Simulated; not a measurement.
Start from `N=CCN` and change one atom or group to get `COCC=N`.

PBE0-D4/def2-TZVP geometries, multiplicity 1. Each molecule was computed in one conformer, which needn't be the lowest.

```
                                        property  `N=CCN`
               LUMO energy (PBE/def2-TZVPP) / eV    -1.23
size of the dipole moment (B3LYP/def2-TZVPP) / D     2.13
             HOMO energy (B3LYP/def2-TZVPP) / eV    -6.80
  size of the dipole moment (PBE/def2-TZVPP) / D     1.99
              LUMO energy (PBE0/def2-TZVPP) / eV    -0.08
         HOMO–LUMO gap (ωB97M-V/def2-TZVPP) / eV    11.65
```

Problem. What does the change do to each property? (Best estimate.)

Solution. The calculation gave: 
```csv
property,`COCC=N`,shift
LUMO energy (PBE/def2-TZVPP) / eV,-1.56,-0.33
size of the dipole moment (B3LYP/def2-TZVPP) / D,1.82,-0.31
HOMO energy (B3LYP/def2-TZVPP) / eV,-7.18,-0.38
size of the dipole moment (PBE/def2-TZVPP) / D,1.77,-0.22
LUMO energy (PBE0/def2-TZVPP) / eV,-0.41,-0.33
HOMO–LUMO gap (ωB97M-V/def2-TZVPP) / eV,11.64,-0.01
```

Dipoles are sizes alone; their direction can turn.

B3LYP here is the variant with VWN-RPA as its local correlation; programs differ in this.

Positive LUMOs are unbound, so they and the gaps depend on the basis.

Wall times of runs on species here (10 to 12 atoms): PBE0-D4/def2-TZVPP single point (2 runs), 2.4 to 2.8 s each on 2 to 4 threads; PBE0-D4/def2-TZVP vibrational analysis, 2 min on 2 threads. The processor was Arm Neoverse V1. The hosts were shared, so the times are rough. The program was a development build.
